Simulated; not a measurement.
Ideal-gas functions of C₃H₃F₃ (`F[C@H]1[C@H](F)[C@H]1F`) at 800 K and 1 bar, from a frequency run at PBE0-D4/def2-TZVP.

Molar mass 96.05 g/mol, point group Cs (symmetry number 1), electronic degeneracy 1, moments of inertia 107.168, 159.042, 238.462 u Å². Harmonic wavenumbers (cm⁻¹, unscaled): 178, 279, 284, 309, 478, 659, 839, 970, 977, 1036, 1108, 1151, 1182, 1186, 1242, 1316, 1366, 1529, 3177, 3180, 3189.

Use S(trans) = R[1.5 ln M + 2.5 ln T − 1.1517]; rotational temperatures θ = 24.2544 K / I; S(rot) = R[ln(√π/σ · √(T³/θAθBθC)) + 1.5]; for each mode x = 1.438777 ν̃/T, S = R[x/(eˣ − 1) − ln(1 − e⁻ˣ)] and H = RT x/(eˣ − 1); 1 cm⁻¹ = 0.0119627 kJ/mol; R = 8.31446 J/(mol·K).

Task: By hand: the entropy, in J/(mol·K).

Result: Translation 186.3. Rotation: θ = 0.2263, 0.1525, 0.1017 K, giving 124.1. Vibration, mode by mode: 17.82, 14.13, 13.99, 13.31, 9.82, 7.37, 5.64, 4.67, 4.62, 4.25, 3.83, 3.61, 3.45, 3.43, 3.17, 2.86, 2.66, 2.11, 0.18, 0.18, 0.18, in all 121.3. Electronic 0.0. Sum 431.7 J/(mol·K).

Task: By hand: H − E and G − E in kJ/mol, counted from the electronic energy.

Result: Zero-point energy ½ × 25635 × 0.0119627 = 153.3; thermal vibration 53.0; translation, rotation and pV give 4 RT = 26.6. H − E = 232.9 kJ/mol, and G − E = 232.9 − 800 × 431.7/1000 = -112.5 kJ/mol.

Vibration gives 28 % of the entropy.

Wall-clock times of runs on this molecule (9 atoms): PBE0-D4/def2-TZVP relaxation, 18 s; PBE0-D4/def2-TZVP vibrational analysis, 1.7 min. They ran on 4 threads of Arm Neoverse V1. The hosts were shared with other jobs. The program was a development build.
